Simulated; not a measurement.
A nudged elastic band was laid between two geometries of AlClH$_{2}$ (4 atoms, charge 0, multiplicity 1).

These are results of an electronic-structure code, RKS revPBE-D4/def2-SVP, not measurements.

| Quantity | Value |
| --- | --- |
| movable images | 5 |
| climbing image | yes |
| spring | 5.0 eV/Å² |
| optimiser | quadratic models (default) |
| start path | through a guess of the saddle point |
| force threshold | 0.05 eV/Å |
| iteration limit | 60 |
| end points | relaxed |

Image 0:

```xyz
4
Properties=species:S:1:pos:R:3
Al 0.458 0.000 0.118
Cl 0.822 0.000 2.214
H 1.726 0.000 -0.845
H -1.060 0.000 -0.362
```

Image 6:

```xyz
4
Properties=species:S:1:pos:R:3
Al 0.074 0.000 -0.917
Cl 1.503 0.000 1.822
H 1.846 0.000 0.526
H -1.476 0.000 -0.307
```

Which bonds break or form, and what moves?

Bonds broken: Al1–Cl2, Al1–H3. Bonds formed: Cl2–H3. AlClH2 becomes AlH + ClH.

Give the energies along the band, and the barrier.

The run converged. The highest image is number 5 of 0 to 6, 2.77 eV above the first end and 0.11 eV above the last; the last end lies 2.65 eV above the first. A vibrational analysis at the climbing image gives one clearly imaginary mode, 636i cm⁻¹: a first-order saddle point. The orbitals stay closed-shell, which can raise the energy where a bond breaks towards radicals; this wasn't checked here.

| image | path coordinate (Å) | energy (eV) | Al1–Cl2 (Å) | Al1–H3 (Å) | Cl2–H3 (Å) |
| --- | --- | --- | --- | --- | --- |
| 0 | 0.00 | 0.00 | 2.13 | 1.59 | 3.19 |
| 1 | 0.32 | 0.16 | 2.12 | 1.58 | 2.86 |
| 2 | 0.64 | 0.69 | 2.15 | 1.57 | 2.51 |
| 3 | 0.96 | 1.59 | 2.25 | 1.57 | 2.18 |
| 4 | 1.28 | 2.45 | 2.43 | 1.63 | 1.88 |
| 5 | 1.60 | 2.77 | 2.63 | 1.78 | 1.59 |
| 6 | 2.10 | 2.65 | 3.09 | 2.29 | 1.34 |

What is the geometry of the highest image?


```xyz
4
Properties=species:S:1:pos:R:3
Al 0.235 0.000 -0.641
Cl 1.297 0.000 1.770
H 1.771 0.000 0.256
H -1.355 0.000 -0.261
```

What are the harmonic wavenumbers there?

636i, 292, 438, 568, 1295, 1716 cm⁻¹.

Run time: 36 s on 1 thread of Arm Neoverse V1 (shared host), peak memory 0.092 GiB.
